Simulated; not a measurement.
in.yaml

```yaml
crystal:
  periodic: [false, false, false]
  atoms:
    - {symbol: Si, position_ang: [0.000000, -0.094440, 0.592147]}
    - {symbol: O, position_ang: [0.000000, 0.091474, -1.126196]}
    - {symbol: H, position_ang: [0.000000, 1.179495, 1.376770]}
basis:
  gaussian: {orbitals: cc-pVDZ}
magnetization: {spin_polarized: true, initial_magnetization: 5}
correlation: {method: ccsd_t, electrons: outside_noble_gas}
```

```sh
$ dft run in.yaml --threads 1 --pin off --events-out ev --progress --plain --max-ram 2393MiB
```

Problem. Roughly how long does this take on 1 thread of AMD EPYC 9R45, shared host, and how much host memory?

Solution. 1.5 s wall and 0.11 GiB.

```
357 factors; integrals over basis functions are off by at most 1.0e-3 eV
mean field evaluation 1: about -9902.7769 eV, gradient 1.8e1 eV
mean field evaluation 2: about -9902.8463 eV, gradient 1.8e1 eV
mean field evaluation 4: about -9905.5763 eV, gradient 2.9e0 eV
mean field evaluation 8: about -9905.7804 eV, gradient 4.6e-1 eV
mean field evaluation 16: about -9905.8107 eV, gradient 1.3e-6 eV
mean field evaluation 32: about -9904.0288 eV, gradient 2.4e0 eV
mean field evaluation 64: about -9904.8330 eV, gradient 6.5e0 eV
mean field evaluation 96: about -9904.2080 eV, gradient 3.4e-6 eV
mean field evaluation 128: about -9903.4307 eV, gradient 3.2e0 eV
mean field evaluation 160: about -9903.9881 eV, gradient 9.4e-1 eV
mean field evaluation 192: about -9904.0059 eV, gradient 1.6e0 eV
mean field evaluation 224: about -9903.7727 eV, gradient 4.0e0 eV
mean field evaluation 256: about -9902.6490 eV, gradient 7.9e-1 eV
mean field evaluation 288: about -9904.2080 eV, gradient 6.0e-3 eV
mean field evaluation 320: about -9903.6619 eV, gradient 4.6e-1 eV
mean field evaluation 352: about -9903.8393 eV, gradient 7.3e0 eV
mean field evaluation 384: about -9904.1988 eV, gradient 2.8e-1 eV
mean field evaluation 416: about -9903.6647 eV, gradient 4.6e-4 eV
mean field evaluation 448: about -9904.1290 eV, gradient 4.7e-1 eV
mean field -9905.81068953 eV, -364.0318284404 hartree, gradient 2.9e-6 eV, S^2 8.759902; 11 other end points of the search recorded, 0 dependent functions left out
determinant -9905.81068953 eV, -364.0318284404 hartree, with singles and doubles -9911.06938116 eV, -364.2250817934 hartree
determinant -9904.24461213 eV, -363.9742761575 hartree, with singles and doubles -9909.95235413 eV, -364.1840318073 hartree
determinant -9904.20804808 eV, -363.9729324536 hartree, with singles and doubles -9909.92087984 eV, -364.1828751485 hartree
determinant -9903.66472938 eV, -363.9529658598 hartree, with singles and doubles -9908.82976144 eV, -364.1427772869 hartree
determinant -9902.65837711 eV, -363.9159830960 hartree, with singles and doubles -9908.37993866 eV, -364.1262466045 hartree
6 core orbitals not correlated: weight in the atoms' cores, before any rotation towards them, 1.000 or more for the frozen orbitals, at most 0.000 for the correlated occupied ones
reference -9905.81068953 eV, -364.0318284404 hartree; 8, 3 occupied and 23, 28 virtual orbitals, 357 factors
second order -4.39046972 eV of doubles, -0.00000000 eV of singles
cycle   1  -5.25908023 eV  change   -3.9e-4 eV  update   4.0e-3
cycle   2  -5.26193801 eV  change   -2.9e-3 eV  update   3.5e-3
cycle   3  -5.26451129 eV  change   -2.6e-3 eV  update   2.9e-3
cycle   4  -5.26512661 eV  change   -6.2e-4 eV  update   1.6e-3
cycle   5  -5.26714903 eV  change   -2.0e-3 eV  update   9.0e-4
cycle   6  -5.26777271 eV  change   -6.2e-4 eV  update   6.0e-4
cycle   7  -5.26701213 eV  change    7.6e-4 eV  update   2.6e-4
cycle   8  -5.26689955 eV  change    1.1e-4 eV  update   8.4e-5
cycle   9  -5.26695560 eV  change   -5.6e-5 eV  update   4.4e-5
cycle  10  -5.26698449 eV  change   -2.9e-5 eV  update   1.8e-5
cycle  11  -5.26698909 eV  change   -4.6e-6 eV  update   1.0e-5
perturbative correction -0.10030285 eV, -0.0036860619 hartree
Total energy: -9911.17798147 eV, -364.2290727814 hartree
```

For the same geometry and basis UCCSDT(Q) lies 34.5 meV lower.
